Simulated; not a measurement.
Ideal-gas functions of C₂H₂FN, SMILES `FC1C=N1` at 600 K and 1 bar, from a frequency run at PBE0-D4/def2-TZVP.

Molar mass 59.04 g/mol, point group C1 (symmetry number 1), electronic degeneracy 1, moments of inertia 19.176, 68.554, 74.307 u Å². Harmonic wavenumbers (cm⁻¹, unscaled): 478, 500, 839, 868, 1021, 1044, 1084, 1334, 1389, 1734, 3190, 3236.

Use S(trans) = R[1.5 ln M + 2.5 ln T − 1.1517]; rotational temperatures θ = 24.2544 K / I; S(rot) = R[ln(√π/σ · √(T³/θAθBθC)) + 1.5]; for each mode x = 1.438777 ν̃/T, S = R[x/(eˣ − 1) − ln(1 − e⁻ˣ)] and H = RT x/(eˣ − 1); 1 cm⁻¹ = 0.0119627 kJ/mol; R = 8.31446 J/(mol·K).

Problem. By hand: the entropy, in J/(mol·K).

Solution. Translation 174.3. Rotation: θ = 1.2648, 0.3538, 0.3264 K, giving 105.0. Vibration, mode by mode: 7.62, 7.29, 3.78, 3.57, 2.68, 2.56, 2.38, 1.48, 1.33, 0.68, 0.03, 0.03, in all 33.4. Electronic 0.0. Sum 312.7 J/(mol·K).

Problem. By hand: H − E and G − E in kJ/mol, counted from the electronic energy.

Solution. Zero-point energy ½ × 16717 × 0.0119627 = 100.0; thermal vibration 13.2; translation, rotation and pV give 4 RT = 20.0. H − E = 133.2 kJ/mol, and G − E = 133.2 − 600 × 312.7/1000 = -54.4 kJ/mol.

Vibration gives 11 % of the entropy. The sum counts one conformer and one mirror image; others add a mixing term.

Wall-clock times of runs on this molecule (6 atoms): PBE0-D4/def2-TZVP relaxation, 13 s; PBE0-D4/def2-TZVP vibrational analysis, 44 s. They ran on 2 threads of Arm Neoverse V1. The hosts were shared, so the times are rough. The program was a development build.
